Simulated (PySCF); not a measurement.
# C4H9NO (isobutyramide) at 6 levels

Aim: a comparison of 6 runs (HF/STO-3G, HF/def2-SVP, B3LYP/6-31G*, CAM-B3LYP/pcseg-1, TPSS/6-311G**) of C4H9NO (isobutyramide). Input form: a Python script.

The calculation is run with PySCF 2.14.0.

## (1) Starting point

C4H9NO has 15 atoms, charge 0, and is taken as a singlet. As SMILES, `CC(C)C(N)=O`. Geometry: relaxed at GFN2-xTB. This is one conformer, not always the lowest.

Bond lengths: C1–C2 1.529 Å, C2–C3 1.528 Å, C2–C4 1.525 Å, C4–N5 1.355 Å, C4–O6 1.209 Å, C1–H7 1.088 Å, C1–H8 1.088 Å, C1–H9 1.087 Å, C2–H10 1.095 Å, C3–H11 1.087 Å, C3–H12 1.088 Å, C3–H13 1.087 Å, N5–H14 1.007 Å, N5–H15 1.004 Å. Some angles: C1–C2–C3 110.8°, C1–C2–C4 108.5°, C3–C2–C4 108.6°, C2–C4–N5 114.9°, C2–C4–O6 123.2°, N5–C4–O6 121.9°, C1–C2–H10 109.5°, C3–C2–H10 109.5°, C4–C2–H10 109.9°, C2–C1–H7 110.7°.

## (2) Energy and gradient at HF/STO-3G (run 1)

Input file run.py:

```python
# isobutyramide
from pyscf import gto, scf

mol = gto.Mole()
mol.atom = '''
C       -0.886030      -1.359860      -0.011830
C        0.164050      -0.271770      -0.236090
C       -0.080030       0.455430      -1.558170
C        0.062840       0.739960       0.900790
N        1.184750       0.872160       1.648920
O       -0.936460       1.381950       1.129010
H       -0.689360      -1.899860       0.912070
H       -0.881380      -2.067860      -0.837440
H       -1.870710      -0.904930       0.057920
H        1.161580      -0.723050      -0.245540
H       -0.084130      -0.251210      -2.384680
H        0.694490       1.198310      -1.737710
H       -1.041160       0.961720      -1.521470
H        1.182170       1.524060       2.415780
H        2.019390       0.344950       1.468440
'''
mol.max_memory = 1860
mol.basis = 'sto-3g'
mol.verbose = 3
mol.build()

calc0 = scf.RHF(mol)
calc0.conv_tol = 1e-10
calc0.kernel()
if not calc0.converged:
    calc0 = calc0.newton().run(calc0.mo_coeff, calc0.mo_occ)

e_final = calc0.e_tot
print('Final energy', e_final)
grad = calc0.nuc_grad_method().kernel()
calc0.analyze()
```

The run is started by

```bash
OMP_NUM_THREADS=1 python run.py
```

Output:

```text
converged SCF energy = -282.431690327951
[... 13 lines left out ...]
MO #4   energy= -11.0591664716169  occ= 2
[... 6 lines left out ...]
MO #11  energy= -0.817838238539317 occ= 2
[... 6 lines left out ...]
MO #18  energy= -0.510935974657925 occ= 2
[... 6 lines left out ...]
MO #25  energy= 0.346606908588007  occ= 0
[... 6 lines left out ...]
MO #32  energy= 0.725873958133438  occ= 0
[... 6 lines left out ...]
MO #39  energy= 1.06945642124758   occ= 0
[... 16 lines left out ...]
Dipole moment(X, Y, Z, Debye):  2.40237, -1.15272, -0.08687
```

Wall time 6.9 s (1 thread of Intel Xeon at 2.50GHz (Skylake/Cascade Lake), shared host); peak memory 0.12 GiB.

## (3) Energy and gradient at HF/def2-SVP (run 2)

Input file input.py:

```python
import pyscf.grad
from pyscf import gto

molecule = gto.M(
    atom='''
C   -0.886030  -1.359860  -0.011830
C    0.164050  -0.271770  -0.236090
C   -0.080030   0.455430  -1.558170
C    0.062840   0.739960   0.900790
N    1.184750   0.872160   1.648920
O   -0.936460   1.381950   1.129010
H   -0.689360  -1.899860   0.912070
H   -0.881380  -2.067860  -0.837440
H   -1.870710  -0.904930   0.057920
H    1.161580  -0.723050  -0.245540
H   -0.084130  -0.251210  -2.384680
H    0.694490   1.198310  -1.737710
H   -1.041160   0.961720  -1.521470
H    1.182170   1.524060   2.415780
H    2.019390   0.344950   1.468440
''',
    basis='def2-svp',
    verbose=4,
    max_memory=1860,
    charge=0,
)

myscf = molecule.RHF()
myscf.conv_tol = 1e-10
myscf.kernel()
if not myscf.converged:
    myscf = myscf.newton().run(myscf.mo_coeff, myscf.mo_occ)

etot = myscf.e_tot
print('E(%s) = %.9f' % ('HF', etot))
grad = myscf.Gradients().kernel()
myscf.analyze()
```

The run is started by

```bash
OMP_NUM_THREADS=1 python input.py
```

Output:

```text
PySCF version 2.14.0

[... 108 lines left out ...]
MO #14  energy= -0.682987447150426 occ= 2
[... 22 lines left out ...]
MO #37  energy= 0.419146420965915  occ= 0
[... 22 lines left out ...]
MO #60  energy= 0.995327871496611  occ= 0
[... 22 lines left out ...]
MO #83  energy= 2.00938082972297   occ= 0
[... 22 lines left out ...]
MO #106 energy= 2.73019546756358   occ= 0
[... 22 lines left out ...]
MO #129 energy= 4.12497612169321   occ= 0
[... 147 lines left out ...]
Dipole moment(X, Y, Z, Debye):  3.51307, -1.78727, -0.24599
```

It took 48 s on 1 thread of Intel Xeon at 2.50GHz (Skylake/Cascade Lake), shared host; peak memory 0.38 GiB.

Runs 3 to 5 aren't shown in full; the table further down has their settings and results.

## (4) Energy and gradient at TPSS/6-311G(d,p) (run 6)

Input file job.py:

```python
# isobutyramide
import pyscf.grad
from pyscf import gto, dft

molecule = gto.M(
    atom='''
C     -0.886030    -1.359860    -0.011830
C      0.164050    -0.271770    -0.236090
C     -0.080030     0.455430    -1.558170
C      0.062840     0.739960     0.900790
N      1.184750     0.872160     1.648920
O     -0.936460     1.381950     1.129010
H     -0.689360    -1.899860     0.912070
H     -0.881380    -2.067860    -0.837440
H     -1.870710    -0.904930     0.057920
H      1.161580    -0.723050    -0.245540
H     -0.084130    -0.251210    -2.384680
H      0.694490     1.198310    -1.737710
H     -1.041160     0.961720    -1.521470
H      1.182170     1.524060     2.415780
H      2.019390     0.344950     1.468440
''',
    basis='6-311g**',
    charge=0,
    verbose=4,
    max_memory=1860,
)

mf = dft.RKS(molecule, xc='tpss')
mf.grids.level = 5
mf.conv_tol = 1e-10
mf.kernel()
if not mf.converged:
    mf = mf.newton().run(mf.mo_coeff, mf.mo_occ)

etot = mf.e_tot
print(f'total energy: {etot:.8f} hartree')
grad = mf.Gradients().kernel()
mf.analyze()
```

The run is started by

```bash
OMP_NUM_THREADS=1 python job.py
```

Output:

```text
PySCF version 2.14.0

[... 127 lines left out ...]
MO #17  energy= -0.367601521592438 occ= 2
[... 28 lines left out ...]
MO #46  energy= 0.406622307483242  occ= 0
[... 28 lines left out ...]
MO #75  energy= 1.18156561857035   occ= 0
[... 28 lines left out ...]
MO #104 energy= 1.99546343969038   occ= 0
[... 28 lines left out ...]
MO #133 energy= 2.92003743326158   occ= 0
[... 28 lines left out ...]
MO #162 energy= 50.0629056932308   occ= 0
[... 180 lines left out ...]
Dipole moment(X, Y, Z, Debye):  3.22266, -1.39411,  0.06322
```

Run time: 5.4 min. Hardware: 1 thread of Intel Xeon at 2.50GHz (Skylake/Cascade Lake), shared host; peak memory 2.1 GiB.

## (5) The series

```csv
run,level,integration grid,Cartesian functions,energy (Eh),dipole moment (D),HOMO energy (eV),LUMO energy (eV),wall time
1,HF/STO-3G,–,no,-282.431690,2.67,-8.10,9.43,6.9 s
2,HF/def2-SVP,–,no,-285.838685,3.95,-11.15,4.40,48 s
3,B3LYP/6-31G* (spherical functions),5,no,-287.834549,3.50,-6.57,1.13,1.8 min
4,B3LYP/6-31G* (Cartesian functions),5,yes,-287.839843,3.50,-6.58,1.13,1.9 min
5,CAM-B3LYP/pcseg-1,5,no,-287.651360,3.73,-8.67,1.87,4.9 min
6,TPSS/6-311G**,5,no,-287.963313,3.51,-5.55,0.15,5.4 min
```

## (6) Results

```
                       quantity          value
            run 6: total energy  -287.96331 Eh
           run 6: dipole moment         3.51 D
             run 6: HOMO energy       -5.55 eV
             run 6: LUMO energy        0.15 eV
           run 6: HOMO–LUMO gap        5.70 eV
run 6: largest force on an atom     1.548 eV/Å
```

**Reading.** The dipole moment (its size) runs from 2.67 D (HF/STO-3G) to 3.95 D (HF/def2-SVP). The HOMO–LUMO gap runs from 5.70 eV (TPSS/6-311G**) to 17.53 eV (HF/STO-3G). The two ends differ in method and basis. Totals of different functionals can't be ranked against each other. In run 1 the basis is minimal, so the values are rough. All runs together took 15 min, the longest 5.4 min.
